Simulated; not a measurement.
A run for the program: R-RI-MP2/aug-cc-pVTZ on H2O (SMILES O) with ghost functions, monomers drawn apart or pushed together. Files ending in .json are basis or fitting sets from the Basis Set Exchange.

Input:
```yaml
crystal:
  periodic: [false, false, false]
  atoms:
    - {symbol: O, position_ang: [0.03629895, 0.48707082, 0.46075964]}
    - {symbol: H, position_ang: [-0.30128015, 0.52749047, 1.38019827]}
    - {symbol: H, position_ang: [-0.52079858, -0.15249446, 0.00807339]}
basis:
  gaussian:
    orbitals: aug-cc-pVTZ
    fitting: {mean_field: def2-universal-JKFIT, correlation: aug-cc-pVTZ-RIFIT.json}
    ghost_atoms:
      - {symbol: C, position_ang: [0.32310421, -0.46418298, 4.58397267]}
      - {symbol: N, position_ang: [-0.61172221, 0.52297165, 4.03244022]}
      - {symbol: H, position_ang: [1.30678067, -0.30433399, 4.14307452]}
      - {symbol: H, position_ang: [-0.00372926, -1.46385561, 4.29666235]}
      - {symbol: H, position_ang: [0.41995791, -0.43371066, 5.67509281]}
      - {symbol: H, position_ang: [-0.33182186, 1.46430254, 4.28281180]}
      - {symbol: H, position_ang: [-1.54617872, 0.38431965, 4.39819355]}
magnetization: {spin_polarized: false}
correlation: {method: mp2, electrons: outside_noble_gas}
scf: {lower_state_search: off}
```

The head of its log:

```
WARN dft: RAYON_NUM_THREADS=1 ignored (pool sized by the plan → 1); use --threads N
Functional definition: HF
these checks for a lower state are left out or cut short: stability, starts, cluster_reference, orbital_swaps, neighbouring_geometries, increment
integrals: 0.26 GiB planned
355 factors; integrals over basis functions are off by at most 9.7e-1 eV
mean field: 0.44 GiB planned
mean field evaluation 1: about -2067.7982 eV, gradient 3.4e1 eV
mean field evaluation 2: about -2068.9337 eV, gradient 2.3e1 eV
mean field evaluation 4: about -2069.6773 eV, gradient 3.4e-1 eV
mean field -2069.67785199 eV, -76.0592581825 hartree, gradient 1.1e-6 eV, S^2 0.000000; 0 other end points of the search recorded, 0 dependent functions left out
1 core orbitals not correlated
640 factors; their error is unknown
reference -2069.67785199 eV, -76.0592581825 hartree; 4, 4 occupied and 294, 294 virtual orbitals, 640 factors
```

Q: Predict the final total energy.

A: -76.3288 hartree.
